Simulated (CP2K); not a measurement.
**A workflow on C2H3N (isocyanomethane)**

Wanted: a series of 8 runs (HF/DZVP-MOLOPT-PBE0-GTH, UHF/DZVP-MOLOPT-PBE0-GTH) of C2H3N. The setting varied is the vacuum round the molecule. 

The calculation is run with CP2K 2026.2.

6 further runs of the same task are left out: 2 that didn't finish, 4 set aside as unsound or not needed.

### Step 1. Starting point

C2H3N has 6 atoms, charge 0, and is taken as a singlet. SMILES: `[C-]#[N+]C`. The coordinates come from a GFN2-xTB relaxation.

Bond lengths: C1–N2 1.161 Å, N2–C3 1.396 Å, C3–H4 1.091 Å, C3–H5 1.091 Å, C3–H6 1.091 Å. Angles: C1–N2–C3 179.8°, N2–C3–H4 109.4°, N2–C3–H5 109.5°, N2–C3–H6 109.4°, H4–C3–H5 109.5°, H4–C3–H6 109.5°, H5–C3–H6 109.5°.

### Step 2. Energy and gradient at HF/DZVP-MOLOPT-PBE0-GTH (core potential, admm exchange PBEX, admm type ADMM2) (run 1)

Input file run.inp:

```
&global
  project_name run
  run_type ENERGY_FORCE
  print_level MEDIUM
&end global
&force_eval
  method QUICKSTEP
  &dft
    basis_set_file_name BASIS_MOLOPT_UZH
    basis_set_file_name BASIS_ADMM_UZH
    potential_file_name POTENTIAL_UZH
    charge 0
    multiplicity 1
    &qs
      method GPW
      eps_default 1.0E-10
    &end qs
    ! plane-wave cutoff in Ry
    &mgrid
      cutoff 400
      rel_cutoff 50
      ngrids 4
    &end mgrid
    &poisson
      periodic NONE
      poisson_solver MULTIPOLE
    &end poisson
    &scf
      scf_guess ATOMIC
      eps_scf 1.0E-06
      max_scf 50
      &ot ON
        minimizer DIIS
        preconditioner FULL_ALL
      &end ot
      &outer_scf
        eps_scf 1.0E-06
        max_scf 10
      &end outer_scf
    &end scf
    ! functional
    &xc
      &xc_functional NONE
      &end xc_functional
      &hf
        fraction 1
        &screening
          eps_schwarz 1.0E-09
          screen_on_initial_p F
        &end screening
        &interaction_potential
          potential_type COULOMB
        &end interaction_potential
        &memory
          max_memory 1750
        &end memory
      &end hf
    &end xc
    &auxiliary_density_matrix_method
      admm_type ADMM2
      exch_correction_func PBEX
    &end auxiliary_density_matrix_method
    &print
      &moments
        periodic F
        reference COM
        max_moment 1
      &end moments
      &mo_cubes
        nlumo 1
        nhomo -1
        write_cube F
      &end mo_cubes
      &hirshfeld OFF
      &end hirshfeld
    &end print
  &end dft
  ! atoms, cell and kinds
  &subsys
    ! vacuum box
    &cell
      abc [angstrom] 7.9 8.9 7.8
      periodic NONE
    &end cell
    &coord
      C      0.795140    -1.710370     0.877810
      N      0.349100    -0.756470     0.387710
      C     -0.182290     0.392490    -0.201380
      H     -1.130340     0.148150    -0.683830
      H      0.517240     0.775730    -0.946310
      H     -0.348860     1.150470     0.566000
    &end coord
    &topology
      &center_coordinates
      &end center_coordinates
    &end topology
    &kind C
      basis_set ORB DZVP-MOLOPT-PBE0-GTH-q4
      basis_set AUX_FIT admm-dzp-q4
      potential GTH-PBE0-q4
    &end kind
    &kind N
      basis_set ORB DZVP-MOLOPT-PBE0-GTH-q5
      basis_set AUX_FIT admm-dzp-q5
      potential GTH-PBE0-q5
    &end kind
    &kind H
      basis_set ORB DZVP-MOLOPT-PBE0-GTH-q1
      basis_set AUX_FIT admm-dzp-q1
      potential GTH-PBE0-q1
    &end kind
  &end subsys
  &print
    &forces ON
    &end forces
  &end print
&end force_eval
```

Run with:

```console
$ OMP_NUM_THREADS=2 cp2k.psmp -i run.inp > run.out 2>&1
```

What it wrote, shortened:

```text
CP2K| version string:                                       CP2K version 2026.2
[...]
 GLOBAL| Method name                                                        CP2K
[...]
 GLOBAL| Run type                                                   ENERGY_FORCE
[...]
 DFT| Spin restricted Kohn-Sham (RKS) calculation                            RKS
 DFT| Multiplicity                                                             1
[...]
 DFT| Charge                                                                   0
[...]
 QS| Method:                                                                 GPW
[...]
 QS| Density cutoff [a.u.]:                                                200.0
[...]
 QS| Relative density cutoff [a.u.]:                                        25.0
[...]
                             - Atoms:                                          6
[...]
                             - Spherical basis functions:                     54
[...]
 Number of electrons:                                                         16
[...]
     1 OT DIIS     0.15E+00    0.9     0.18223496       -20.9824273652 -2.10E+01
[...]
    14 OT DIIS     0.15E+00    0.6     0.00000087       -22.3541643590 -4.40E-10
  *** SCF run converged in    14 steps ***
[...]
  Overlap energy of the core charge distribution:               0.00000770400572
  Self energy of the core charge distribution:                -55.58697274074001
  Core Hamiltonian energy:                                     16.60915264294721
  Hartree energy:                                              22.88575866886017
  Exchange-correlation energy:                                 -0.28480647217981
  Hartree-Fock Exchange energy:                                -5.97730416188265
  Total energy:                                               -22.35416435898937
[...]
                     Mulliken Population Analysis
 #  Atom  Element  Kind  Atomic population                           Net charge
       1     C        1          3.906365                              0.093635
       2     N        2          5.189663                             -0.189663
       3     C        1          4.062516                             -0.062516
       4     H        3          0.947154                              0.052846
       5     H        3          0.947207                              0.052793
       6     H        3          0.947094                              0.052906
 # Total charge                             16.000000                 -0.000000
[...]
  Dipole moment [Debye]
    X= -0.1397382E+01 Y=  0.3007340E+01 Z= -0.1547563E+01  Total=      3.6594704
[...]
 HOMO - LUMO gap [eV] :   17.287504
[...]
 ENERGY| Total FORCE_EVAL ( QS ) energy [hartree]            -22.354164359042485
 FORCES| Atomic forces [hartree/bohr]
 FORCES|   Atom     x               y               z               |f|
 FORCES|      1  1.42669399E-02 -3.10172487E-02  1.57674016E-02   3.76061995E-02
 FORCES|      2  2.05526817E-03 -6.63590763E-03  2.44391791E-03   7.36424687E-03
 FORCES|      3 -1.53433040E-02  3.28533236E-02 -1.68946992E-02   4.00023588E-02
 FORCES|      4 -1.19718993E-03  8.23108721E-04 -9.10408654E-04   1.71453073E-03
 FORCES|      5  3.06513817E-05  1.39387824E-03 -1.09034192E-03   1.76993830E-03
 FORCES|      6 -5.63730602E-04  1.74111014E-03 -1.49651421E-05   1.83015864E-03
 FORCES| Sum    -7.51365082E-04 -8.41735652E-04 -6.99095396E-04
 FORCES| Total atomic force                                       1.32732919E-03
[...]
```

It took 11 s on 2 threads of AMD EPYC 9R45 (Zen 5), shared host; peak memory 0.79 GiB.

### Step 3. The triplet: energy and forces at UHF/DZVP-MOLOPT-PBE0-GTH (core potential, admm exchange PBEX, admm type ADMM2) (run 2)

Input file calc.inp:

```
&GLOBAL
   PROJECT_NAME calc
   RUN_TYPE ENERGY_FORCE
   PRINT_LEVEL MEDIUM
&END GLOBAL

&FORCE_EVAL
   METHOD QUICKSTEP
   &DFT
      BASIS_SET_FILE_NAME BASIS_MOLOPT_UZH
      BASIS_SET_FILE_NAME BASIS_ADMM_UZH
      POTENTIAL_FILE_NAME POTENTIAL_UZH
      CHARGE 0
      MULTIPLICITY 3
      UKS T
      &QS
         METHOD GPW
         EPS_DEFAULT 1.0E-10
      &END QS
      &MGRID
         CUTOFF 400
         REL_CUTOFF 50
         NGRIDS 4
      &END MGRID
      &POISSON
         PERIODIC NONE
         POISSON_SOLVER MULTIPOLE
      &END POISSON
      &SCF
         SCF_GUESS ATOMIC
         EPS_SCF 1.0E-06
         MAX_SCF 50
         &OT ON
            MINIMIZER DIIS
            PRECONDITIONER FULL_ALL
         &END OT
         &OUTER_SCF
            EPS_SCF 1.0E-06
            MAX_SCF 10
         &END OUTER_SCF
      &END SCF
      &XC
         &XC_FUNCTIONAL NONE
         &END XC_FUNCTIONAL
         &HF
            FRACTION 1
            &SCREENING
               EPS_SCHWARZ 1.0E-09
               SCREEN_ON_INITIAL_P F
            &END SCREENING
            &INTERACTION_POTENTIAL
               POTENTIAL_TYPE COULOMB
            &END INTERACTION_POTENTIAL
            &MEMORY
               MAX_MEMORY 1750
            &END MEMORY
         &END HF
      &END XC
      &AUXILIARY_DENSITY_MATRIX_METHOD
         ADMM_TYPE ADMM2
         EXCH_CORRECTION_FUNC PBEX
      &END AUXILIARY_DENSITY_MATRIX_METHOD
      &PRINT
         &MOMENTS
            PERIODIC F
            REFERENCE COM
            MAX_MOMENT 1
         &END MOMENTS
         &MO_CUBES
            NLUMO 5
            NHOMO -1
            WRITE_CUBE F
         &END MO_CUBES
         &HIRSHFELD OFF
         &END HIRSHFELD
      &END PRINT
   &END DFT
   &SUBSYS
      &CELL
         ABC [angstrom] 7.9 8.9 7.8
         PERIODIC NONE
      &END CELL
      &COORD
         C      0.795140    -1.710370     0.877810
         N      0.349100    -0.756470     0.387710
         C     -0.182290     0.392490    -0.201380
         H     -1.130340     0.148150    -0.683830
         H      0.517240     0.775730    -0.946310
         H     -0.348860     1.150470     0.566000
      &END COORD
      &TOPOLOGY
         &CENTER_COORDINATES
         &END CENTER_COORDINATES
      &END TOPOLOGY
      &KIND C
         BASIS_SET ORB DZVP-MOLOPT-PBE0-GTH-q4
         BASIS_SET AUX_FIT admm-dzp-q4
         POTENTIAL GTH-PBE0-q4
      &END KIND
      &KIND N
         BASIS_SET ORB DZVP-MOLOPT-PBE0-GTH-q5
         BASIS_SET AUX_FIT admm-dzp-q5
         POTENTIAL GTH-PBE0-q5
      &END KIND
      &KIND H
         BASIS_SET ORB DZVP-MOLOPT-PBE0-GTH-q1
         BASIS_SET AUX_FIT admm-dzp-q1
         POTENTIAL GTH-PBE0-q1
      &END KIND
   &END SUBSYS
   &PRINT
      &FORCES ON
      &END FORCES
   &END PRINT
&END FORCE_EVAL
```

Run with:

```console
$ OMP_NUM_THREADS=2 cp2k.psmp -i calc.inp > calc.out 2>&1
```

What it wrote, shortened:

```text
CP2K| version string:                                       CP2K version 2026.2
[...]
 GLOBAL| Method name                                                        CP2K
[...]
 GLOBAL| Run type                                                   ENERGY_FORCE
[...]
 DFT| Spin unrestricted (spin-polarized) Kohn-Sham calculation               UKS
 DFT| Multiplicity                                                             3
[...]
 DFT| Charge                                                                   0
[...]
 QS| Method:                                                                 GPW
[...]
 QS| Density cutoff [a.u.]:                                                200.0
[...]
 QS| Relative density cutoff [a.u.]:                                        25.0
[...]
                             - Atoms:                                          6
[...]
                             - Spherical basis functions:                     54
[...]
 Number of electrons:                                                          9
[...]
     1 OT DIIS     0.15E+00    1.2     0.09251381       -20.4782616870 -2.05E+01
[...]
     1 OT DIIS     0.15E+00    2.3     0.00000098       -22.1464600615 -5.01E-10
  *** SCF run converged in     1 steps ***
[...]
  Overlap energy of the core charge distribution:               0.00000770400572
  Self energy of the core charge distribution:                -55.58697274074001
  Core Hamiltonian energy:                                     16.94615630879290
  Hartree energy:                                              22.84095738160976
  Exchange-correlation energy:                                 -0.31335598113639
  Hartree-Fock Exchange energy:                                -6.03325273401033
  Total energy:                                               -22.14646006147833
[...]
  Dipole moment [Debye]
    X= -0.5861098E+00 Y=  0.1087954E+01 Z= -0.6155769E+00  Total=      1.3806170
[...]
 WARNING : did not converge in ot_eigensolver
 number of iterations          299  exceeded maximum
 current gradient / target gradient   1.0422918454639208E-004  /    1.0000000000000001E-005
[...]
 HOMO - LUMO gap [eV] :   11.592116
[...]
 ENERGY| Total FORCE_EVAL ( QS ) energy [hartree]            -22.146460061591949
[...]
```

Run time: 59 s. Hardware: 2 threads of AMD EPYC 9R45 (Zen 5), shared host; peak memory 0.96 GiB.

Runs 3 to 7 aren't shown in full; the table further down has their settings and results.

(Continued in part 2 of 2.)
